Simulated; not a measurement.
Someone proposes this structure and relaxes it. SiH2, multiplicity 1.

```xyz
3

Si    -0.0041    -0.0102     0.6654
H     -0.0379    -1.1097    -0.3392
H      0.0420     1.1199    -0.3262
```
Charge 0, spin multiplicity 1.

Does this structure survive relaxation with PBE/cc-pVDZ, unrestricted, and what comes out?

After 5 energy evaluations the energy has fallen by 0.070 eV and the intended bonds are there, in a shape that is bent, 90°. The end point (C2v): minimum.

Final geometry:
```xyz
3

Si    -0.0043    -0.0059     0.7304
H     -0.0374    -1.1009    -0.3743
H      0.0417     1.1068    -0.3561
```

No other multiplicity that converged ends lower. At the end point <S²> = 0.00. Bonds are judged by distance (1.2 times the sum of covalent radii, 1.32 for bridging hydrogen, 1.5 where pieces are held stiffly; atoms across a flat four-ring of two O, N, S or halogen bridges, and doubly bridged s-block atoms, are not joined).
